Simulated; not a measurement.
Reactions of `Clc1ccsc1`.

Isolated molecules relaxed with PBE0-D4/def2-TZVP; ΔE leaves out vibrations. CCSD(T)/CBS is the MP2 limit (def2-TZVPP, def2-QZVPP) plus CCSD(T) − MP2 in def2-TZVPP, frozen cores. This one scheme is used for every species, atoms too. DFT in def2-TZVPP. No spin–orbit coupling; open shells (•) take unrestricted orbitals. Spin–orbit coupling would lower the free atoms: a little for C, Cl, S.

```tsv
reaction	CCSD(T)/CBS(def2) (kcal/mol)
`Clc1ccsc1` → 4 C• + Cl• + 3 H• + S•	?
`Clc1ccsc1` + H₂ → `c1ccsc1` + HCl	-19.9
`Clc1ccsc1` → `Clc1cccs1`	2.3
`Clc1ccsc1` + H–F → `Fc1ccsc1` + HCl	7.1
```

Q: Fill in the missing values. (Estimate.)

A: the program gave: `Clc1ccsc1` → 4 C• + Cl• + 3 H• + S•: +938.6 kcal/mol.

Largest T1 diagnostic: 0.013, for `Fc1ccsc1`.

Wall times of runs on species here: PBE0-D4/def2-TZVP vibrational analysis (7 runs), 0.15 s to 1.9 min each. They ran on 2 to 4 threads of various AMD EPYC and Intel Xeon processors (where recorded), plus one NVIDIA H100 GPU for 2 of the runs. Some shared hosts and GPUs; development build.
